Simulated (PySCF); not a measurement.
**AlSi⁺ (triplet) at other levels of theory**

Aim: see what other levels and later steps give for AlSi⁺ (triplet).

The runs use PySCF 2.14.0; each script names its method and basis.

4 further runs of the same task are left out: 4 that didn't finish.

## 1. The system as given

AlSi⁺ (triplet): 2 atoms, charge 1, spin multiplicity 3.

Bond lengths: Al1–Si2 2.410 Å.

## 2. The base run

The input, input.py:

```python
from pyscf import gto, scf, mp

mol = gto.M(
    atom='Al 0 0 0; Si 0 0 2.41',
    basis='pcseg-1',
    charge=1,
    spin=2,
    verbose=3,
)
mf = scf.UHF(mol)
mf = mf.newton()
mf.kernel()
mp.MP2(mf, frozen=10).kernel()
mf.dip_moment()
print('orbital energies (hartree):', [e[max(0, n-3):n+3].round(4) for e, n in zip(mf.mo_energy, mol.nelec)])
```

On the command line:

```bash
$ OMP_NUM_THREADS=1 python input.py
```

Its log is not repeated here.

In short: E(SCF) = -530.461475 Eh, E(MP2) − E(SCF) = -0.06664 Eh, ⟨S²⟩ = 2.544.

⟨S²⟩ = 2.54 against 2.00 for a pure state: the determinant is spin-contaminated. The bond length is a typed value, not an optimised one. The dipole of an ion depends on the origin. The triplet is typed in the script; nothing here shows that it is the ground state.

## 3. Population analysis

Edit 1 changes step after the SCF: mp2 → analyze.

The input, input.py:

```python
from pyscf import gto, scf

mol = gto.M(
    atom='Al 0 0 0; Si 0 0 2.41',
    basis='pcseg-1',
    charge=1,
    spin=2,
    verbose=3,
)
mf = scf.UHF(mol)
mf = mf.newton()
mf.kernel()
mf.analyze()
print('orbital energies (hartree):', [e[max(0, n-3):n+3].round(4) for e, n in zip(mf.mo_energy, mol.nelec)])
```

On the command line:

```bash
$ OMP_NUM_THREADS=1 python input.py
```

What it wrote:

```text
converged SCF energy = -530.461475221857  <S^2> = 2.5444438  2S+1 = 3.343318
**** MO energy ****
                             alpha | beta                alpha | beta
MO #1   energy= -68.9880022487671  | -68.9744689057101  occ= 1 | 1
MO #2   energy= -58.75668538838    | -58.7588252271694  occ= 1 | 1
MO #3   energy= -6.35708717669185  | -6.33959320414496  occ= 1 | 1
MO #4   energy= -5.18349609421324  | -5.18815655596946  occ= 1 | 1
MO #5   energy= -4.47324293933168  | -4.45359391105552  occ= 1 | 1
MO #6   energy= -4.47324293933167  | -4.44306888271751  occ= 1 | 1
MO #7   energy= -4.46551493638798  | -4.4430688827175   occ= 1 | 1
MO #8   energy= -3.50268163761954  | -3.50488864046771  occ= 1 | 1
MO #9   energy= -3.50268163761952  | -3.50228422249341  occ= 1 | 1
MO #10  energy= -3.49905326332172  | -3.5022842224934   occ= 1 | 1
MO #11  energy= -0.886156990678369 | -0.752102521949004 occ= 1 | 1
MO #12  energy= -0.625246399764294 | -0.589122236991406 occ= 1 | 1
MO #13  energy= -0.512351134445452 | -0.204107482297692 occ= 1 | 0
MO #14  energy= -0.51235113444545  | -0.198676160280076 occ= 1 | 0
MO #15  energy= -0.232473371520371 | -0.198676160280074 occ= 0 | 0
MO #16  energy= -0.162764107389379 | -0.0944646865868704 occ= 0 | 0
MO #17  energy= -0.162764107389376 | -0.0944646865868688 occ= 0 | 0
MO #18  energy= -0.0602752878498637 | -0.0572070971866935 occ= 0 | 0
MO #19  energy= 0.00696767429603237 | 0.0238140976170862 occ= 0 | 0
MO #20  energy= 0.0568905217795326 | 0.0642373841887396 occ= 0 | 0
MO #21  energy= 0.0568905217795338 | 0.0642373841887418 occ= 0 | 0
MO #22  energy= 0.0721103141931684 | 0.0758281554364706 occ= 0 | 0
MO #23  energy= 0.139219900892038  | 0.189223346296097  occ= 0 | 0
MO #24  energy= 0.13921990089204   | 0.208801477174136  occ= 0 | 0
MO #25  energy= 0.155915717926925  | 0.208801477174138  occ= 0 | 0
MO #26  energy= 0.262173253816583  | 0.289444417956351  occ= 0 | 0
MO #27  energy= 0.440987189885591  | 0.470652427525768  occ= 0 | 0
MO #28  energy= 0.440987189885591  | 0.47065242752577   occ= 0 | 0
MO #29  energy= 0.5101884645153    | 0.522820403417098  occ= 0 | 0
MO #30  energy= 0.510188464515302  | 0.5228204034171    occ= 0 | 0
MO #31  energy= 0.526285155345582  | 0.553139177512772  occ= 0 | 0
MO #32  energy= 0.565168028427601  | 0.677586965973384  occ= 0 | 0
MO #33  energy= 0.565168028427603  | 0.677586965973387  occ= 0 | 0
MO #34  energy= 0.695310051940847  | 0.739355370593072  occ= 0 | 0
MO #35  energy= 0.695310051940847  | 0.739355370593074  occ= 0 | 0
MO #36  energy= 0.955717386088134  | 0.97780992066374   occ= 0 | 0

To work with the spin densities directly, `use mulliken_meta_spin()` only printing them here.

 ** Mulliken spin pop alpha/beta on meta-lowdin orthogonal AOs **
 ** Mulliken Spin Density (per atom)  **
spin density of  0 Al =     -0.24006
spin density of  1 Si =      2.24006
 ** Mulliken pop alpha/beta on meta-lowdin orthogonal AOs **
 ** Mulliken atomic charges   ( Nelec_alpha | Nelec_beta ) **
charge of  0Al =      0.77357  (     5.99318      6.23325 )
charge of  1Si =      0.22643  (     8.00682      5.76675 )

WARN: System has nonzero charge 1; the dipole moment is origin-dependent.
Location of origin: [0. 0. 0.]

Dipole moment(X, Y, Z, Debye):  0.00000, -0.00000,  2.70561
orbital energies (hartree): [array([-0.6252, -0.5124, -0.5124, -0.2325, -0.1628, -0.1628]), array([-3.5023, -0.7521, -0.5891, -0.2041, -0.1987, -0.1987])]
```

It took 1 s on 1 thread of Arm Neoverse V1, shared host.

This run: E(SCF) = -530.461475 Eh (no change), ⟨S²⟩ = 2.544.

## 4. Bhandhlyp (UKS)

Edit 2 changes functional: none (Hartree–Fock) → bhandhlyp; SCF type: UHF → UKS; step after the SCF: mp2 → analyze.

The input, input.py:

```python
from pyscf import gto, dft

mol = gto.M(
    atom='Al 0 0 0; Si 0 0 2.41',
    basis='pcseg-1',
    charge=1,
    spin=2,
    verbose=3,
)
mf = dft.UKS(mol, xc='bhandhlyp')
mf = mf.newton()
mf.kernel()
mf.analyze()
print('orbital energies (hartree):', [e[max(0, n-3):n+3].round(4) for e, n in zip(mf.mo_energy, mol.nelec)])
```

On the command line:

```bash
$ OMP_NUM_THREADS=1 python input.py
```

What it wrote:

```text
converged SCF energy = -531.503137718094  <S^2> = 2.0348782  2S+1 = 3.0231627
**** MO energy ****
                             alpha | beta                alpha | beta
MO #1   energy= -67.3760047717027  | -67.3683465200239  occ= 1 | 1
MO #2   energy= -57.2562772532397  | -57.2555703458237  occ= 1 | 1
MO #3   energy= -5.85263985745538  | -5.84462196797704  occ= 1 | 1
MO #4   energy= -4.71712691578945  | -4.71670568172915  occ= 1 | 1
MO #5   energy= -4.12127340839337  | -4.11471952137419  occ= 1 | 1
MO #6   energy= -4.12127340839336  | -4.10439068379707  occ= 1 | 1
MO #7   energy= -4.11945546185573  | -4.10439068379707  occ= 1 | 1
MO #8   energy= -3.18251810615862  | -3.18204936591577  occ= 1 | 1
MO #9   energy= -3.1825181061586   | -3.1797448738188   occ= 1 | 1
MO #10  energy= -3.18178301997417  | -3.1797448738188   occ= 1 | 1
MO #11  energy= -0.779415253019883 | -0.708622105151745 occ= 1 | 1
MO #12  energy= -0.568841688319416 | -0.542529962201912 occ= 1 | 1
MO #13  energy= -0.451096750664956 | -0.317616816342257 occ= 1 | 0
MO #14  energy= -0.451096750664955 | -0.283537773443542 occ= 1 | 0
MO #15  energy= -0.326590814462115 | -0.283537773443541 occ= 0 | 0
MO #16  energy= -0.235373571792717 | -0.195818539173899 occ= 0 | 0
MO #17  energy= -0.235373571792716 | -0.195818539173898 occ= 0 | 0
MO #18  energy= -0.122951629610081 | -0.116271345844034 occ= 0 | 0
MO #19  energy= -0.0550013180252825 | -0.0468656231904109 occ= 0 | 0
MO #20  energy= -0.00742722327773415 | -0.00536890913064392 occ= 0 | 0
MO #21  energy= -0.00670729043837933 | -0.00235486560287408 occ= 0 | 0
MO #22  energy= -0.00670729043837873 | -0.00235486560287305 occ= 0 | 0
MO #23  energy= 0.0574345685344723 | 0.0633579911205854 occ= 0 | 0
MO #24  energy= 0.0685070447786097 | 0.092632324929308  occ= 0 | 0
MO #25  energy= 0.0685070447786146 | 0.0926323249293092 occ= 0 | 0
MO #26  energy= 0.172825594008     | 0.183668687826999  occ= 0 | 0
MO #27  energy= 0.305662692129337  | 0.327565372468505  occ= 0 | 0
MO #28  energy= 0.305662692129341  | 0.327565372468508  occ= 0 | 0
MO #29  energy= 0.378324533141977  | 0.397763431038972  occ= 0 | 0
MO #30  energy= 0.378324767851973  | 0.397764070519254  occ= 0 | 0
MO #31  energy= 0.389144153939152  | 0.403078277398962  occ= 0 | 0
MO #32  energy= 0.430140746977791  | 0.493921450062132  occ= 0 | 0
MO #33  energy= 0.430141105504542  | 0.493922361177382  occ= 0 | 0
MO #34  energy= 0.54599040185761   | 0.570633868582257  occ= 0 | 0
MO #35  energy= 0.545990401857613  | 0.570633868582259  occ= 0 | 0
MO #36  energy= 0.790706513215737  | 0.802060843537604  occ= 0 | 0

To work with the spin densities directly, `use mulliken_meta_spin()` only printing them here.

 ** Mulliken spin pop alpha/beta on meta-lowdin orthogonal AOs **
 ** Mulliken Spin Density (per atom)  **
spin density of  0 Al =      0.30667
spin density of  1 Si =      1.69333
 ** Mulliken pop alpha/beta on meta-lowdin orthogonal AOs **
 ** Mulliken atomic charges   ( Nelec_alpha | Nelec_beta ) **
charge of  0Al =      0.69125  (     6.30771      6.00104 )
charge of  1Si =      0.30875  (     7.69229      5.99896 )

WARN: System has nonzero charge 1; the dipole moment is origin-dependent.
Location of origin: [0. 0. 0.]

Dipole moment(X, Y, Z, Debye):  0.00000, -0.00000,  2.99362
orbital energies (hartree): [array([-0.5688, -0.4511, -0.4511, -0.3266, -0.2354, -0.2354]), array([-3.1797, -0.7086, -0.5425, -0.3176, -0.2835, -0.2835])]
```

Run time: 3.8 s. Hardware: 1 thread of Arm Neoverse V1, shared host.

Result: E(SCF) = -531.503138 Eh, ⟨S²⟩ = 2.035.

## 5. Frozen orbitals none

Edit 3 changes frozen orbitals: 10 → none.

input.py, as its differences from that of step 2:

```diff
@@ -12,3 +12,3 @@
 mf.kernel()
-mp.MP2(mf, frozen=10).kernel()
+mp.MP2(mf).kernel()
 mf.dip_moment()
```

On the command line:

```bash
$ OMP_NUM_THREADS=1 python input.py
```

What it wrote:

```text
WARN: HOMO -0.0983878581506761 >= LUMO -0.0983878581506774

converged SCF energy = -530.461475221857  <S^2> = 2.5444438  2S+1 = 3.343318
E(UMP2) = -530.541123721648  E_corr = -0.0796484997904301
E(SCS-UMP2) = -530.539683971294  E_corr = -0.0782087494368908

WARN: System has nonzero charge 1; the dipole moment is origin-dependent.
Location of origin: [0. 0. 0.]

Dipole moment(X, Y, Z, Debye):  0.00000, -0.00000,  2.70561
orbital energies (hartree): [array([-0.6252, -0.5124, -0.5124, -0.2325, -0.1628, -0.1628]), array([-3.5023, -0.7521, -0.5891, -0.2041, -0.1987, -0.1987])]
```

Run time: 1 s. Hardware: 1 thread of Arm Neoverse V1, shared host.

This run: E(SCF) = -530.461475 Eh (no change), E(MP2) − E(SCF) = -0.07965 Eh, ⟨S²⟩ = 2.544.

## 6. Comparison

| run | E(SCF) (hartree) | from base (eV) | gap, α spin (eV) | after the SCF |
| --- | --- | --- | --- | --- |
| base | -530.461475 | 0 | 7.62 | MP2 correlation -1.813 eV, core frozen |
| population analysis | -530.461475 | 0.0000 | 7.62 | n/a |
| bhandhlyp (UKS) | -531.503138 | not comparable | 3.39 | n/a |
| frozen orbitals none | -530.461475 | 0.0000 | 7.62 | MP2 correlation -2.167 eV |

Wall time on 1 thread of Arm Neoverse V1, shared host, start-up included: base 0.99 s; population analysis 1 s; bhandhlyp (UKS) 3.8 s; frozen orbitals none 1 s.

In words: Total energies of different functionals can't be compared with each other; differences within one functional can. The dearest run is “bhandhlyp (UKS)”, at 3.8 s against 0.99 s.
